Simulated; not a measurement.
The input, for the program:

```yaml
crystal:
  periodic: [false, false, false]
  atoms:
    - {symbol: P, position_ang: [0.000000, 0.000000, -2.661367]}
    - {symbol: Be, position_ang: [0.000000, 0.000000, 0.345468]}
    - {symbol: H, position_ang: [0.000000, 0.000000, 2.315900]}
basis:
  gaussian: {orbitals: cc-pVDZ}
magnetization: {spin_polarized: true, initial_magnetization: 0}
correlation: {method: ccsdt, electrons: outside_noble_gas}
```

```sh
$ dft run in.yaml --threads 1 --pin off --events-out ev --progress --plain --max-ram 2393MiB
```

Log:

```
654 factors; integrals over basis functions are off by at most 2.4e-7 eV
mean field evaluation 1: about -9679.0596 eV, gradient 5.4e0 eV
mean field evaluation 2: about -9679.0834 eV, gradient 5.5e0 eV
mean field evaluation 4: about -9679.8564 eV, gradient 5.7e-1 eV
mean field evaluation 8: about -9679.8643 eV, gradient 1.0e-1 eV
mean field evaluation 16: about -9679.9742 eV, gradient 7.4e-1 eV
mean field evaluation 32: about -9681.6571 eV, gradient 2.2e-1 eV
mean field evaluation 64: about -9679.8642 eV, gradient 1.4e-1 eV
mean field evaluation 96: about -9681.6605 eV, gradient 6.2e-5 eV
mean field evaluation 128: about -9679.1759 eV, gradient 2.6e-6 eV
mean field evaluation 160: about -9680.1607 eV, gradient 1.9e-2 eV
...
mean field -9681.66054422 eV, -355.7944625349 hartree, gradient 4.8e-6 eV, S^2 1.655739; 25 other end points of the search recorded, 0 dependent functions left out
determinant -9681.66054422 eV, -355.7944625349 hartree, with singles and doubles -9685.57653136 eV, -355.9383724080 hartree
determinant -9680.42965056 eV, -355.7492280272 hartree, with singles and doubles -9684.00627853 eV, -355.8806666807 hartree
determinant -9680.16076600 eV, -355.7393467018 hartree, with singles and doubles -9684.02741104 eV, -355.8814432861 hartree
determinant -9680.12862325 eV, -355.7381654776 hartree, with singles and doubles -9684.54328805 eV, -355.9004014165 hartree
determinant -9679.86446488 eV, -355.7284578365 hartree, with singles and doubles -9684.59803700 eV, -355.9024134036 hartree
determinant -9679.48069005 eV, -355.7143543717 hartree, with singles and doubles -9683.07543213 eV, -355.8464587064 hartree
determinant -9679.36632406 eV, -355.7101514992 hartree, with singles and doubles -9683.70080169 eV, -355.8694406140 hartree
determinant -9679.29216820 eV, -355.7074263213 hartree, with singles and doubles -9682.32236774 eV, -355.8187841007 hartree
determinant -9679.17593536 eV, -355.7031548435 hartree, with singles and doubles -9683.11938253 eV, -355.8480738540 hartree
determinant -9678.33287592 eV, -355.6721729803 hartree, with singles and doubles -9682.65220215 eV, -355.8309052918 hartree
determinant -9681.38710123 eV, -355.7844136902 hartree, with singles and doubles -9685.64277907 eV, -355.9408069662 hartree
6 core orbitals not correlated: weight in the atoms' cores, before any rotation towards them, 1.000 or more for the frozen orbitals, at most 0.000 for the correlated occupied ones
reference -9681.66054422 eV, -355.7944625349 hartree; 4, 4 occupied and 27, 27 virtual orbitals, 654 factors
second order -2.49801425 eV of doubles, -0.00000000 eV of singles
...
cycle  45  -4.70410167 eV  change    6.9e-8 eV  update   1.9e-7
cycle  46  -4.70410164 eV  change    2.0e-8 eV  update   1.4e-7
cycle  47  -4.70410161 eV  change    3.8e-8 eV  update   1.2e-7
cycle   1  -4.70410151 eV  update   1.9e-7
cycle   2  -4.70410133 eV  change    1.9e-7 eV  update   1.5e-7
cycle   3  -4.70410088 eV  change    4.4e-7 eV  update   1.2e-7
cycle   4  -4.70410040 eV  change    4.8e-7 eV  update   9.6e-8
cycle   5  -4.70410002 eV  change    3.8e-7 eV  update   7.4e-8
cycle   6  -4.70409978 eV  change    2.4e-7 eV  update   5.8e-8
cycle   7  -4.70409965 eV  change    1.3e-7 eV  update   3.9e-8
WARN: the results are in doubt because among natural orbitals full CI differs from the method by +1.280 eV
Total energy: -9686.36464387 eV, -355.9673350084 hartree
In doubt: among natural orbitals full CI differs from the method by +1.280 eV
```

The T1 diagnostic is 0.111.

Ran on 1 thread of Arm Neoverse V1, shared host: 16 s wall, 0.16 GiB peak host memory.
